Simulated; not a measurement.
The input, for the program:

```yaml
crystal:
  periodic: [false, false, false]
  atoms:
    - {symbol: B, position_ang: [0.000000, 0.000000, 0.101509]}
    - {symbol: B, position_ang: [0.000000, 0.000000, -1.241523]}
    - {symbol: H, position_ang: [0.000000, 0.000000, 1.140014]}
basis:
  gaussian: {orbitals: 6-31G}
magnetization: {spin_polarized: true, initial_magnetization: 1}
correlation: {method: bccd, electrons: outside_noble_gas}
scf: {lower_state_search: off}
```

```sh
$ dft run in.yaml --threads 1 --pin off --events-out ev --progress --plain --max-ram 2393MiB
```

Q: Roughly how long does this take on 1 thread of Arm Neoverse V1, shared host, and how much host memory?

A: 0.36 s wall and 0.15 GiB.

```
these checks for a lower state are left out or cut short: stability, starts, cluster_reference, orbital_swaps, neighbouring_geometries, increment
284 factors; integrals over basis functions are off by at most 1.6e-4 eV
mean field evaluation 1: about -1348.6229 eV, gradient 1.1e1 eV
mean field evaluation 2: about -1348.6345 eV, gradient 1.1e1 eV
mean field evaluation 4: about -1350.1003 eV, gradient 2.0e0 eV
mean field evaluation 8: about -1350.2194 eV, gradient 2.6e-1 eV
mean field evaluation 16: about -1350.2339 eV, gradient 2.2e-2 eV
mean field -1350.23388338 eV, -49.6201799926 hartree, gradient 4.4e-6 eV, S^2 0.797503; 0 other end points of the search recorded, 0 dependent functions left out
2 core orbitals not correlated: weight in the atoms' cores, before any rotation towards them, 1.000 or more for the frozen orbitals, at most 0.000 for the correlated occupied ones
reference -1350.23388338 eV, -49.6201799926 hartree; 4, 3 occupied and 14, 15 virtual orbitals, 284 factors
second order -2.24641620 eV of doubles, -0.00000000 eV of singles
cycle   1  -2.66781645 eV  change   -4.2e-1 eV  update   7.2e-2
cycle   2  -2.90985184 eV  change   -2.4e-1 eV  update   4.4e-2
cycle   3  -2.97945076 eV  change   -7.0e-2 eV  update   2.5e-2
cycle   4  -2.98590079 eV  change   -6.5e-3 eV  update   1.4e-2
cycle   5  -2.99133904 eV  change   -5.4e-3 eV  update   8.0e-3
cycle   6  -2.99345580 eV  change   -2.1e-3 eV  update   4.3e-3
cycle   7  -2.99532454 eV  change   -1.9e-3 eV  update   2.3e-3
cycle   8  -2.99758129 eV  change   -2.3e-3 eV  update   1.4e-3
cycle   9  -2.99843078 eV  change   -8.5e-4 eV  update   7.3e-4
cycle  10  -2.99886502 eV  change   -4.3e-4 eV  update   3.4e-4
cycle  11  -2.99906556 eV  change   -2.0e-4 eV  update   1.7e-4
cycle  12  -2.99905958 eV  change    6.0e-6 eV  update   8.4e-5
cycle  13  -2.99896908 eV  change    9.0e-5 eV  update   4.1e-5
cycle  14  -2.99895489 eV  change    1.4e-5 eV  update   1.3e-5
cycle  15  -2.99895632 eV  change   -1.4e-6 eV  update   6.1e-6
Total energy: -1353.23283969 eV, -49.7303896045 hartree
Checks for a lower state left out: stability, starts, cluster_reference, orbital_swaps, neighbouring_geometries, increment
```
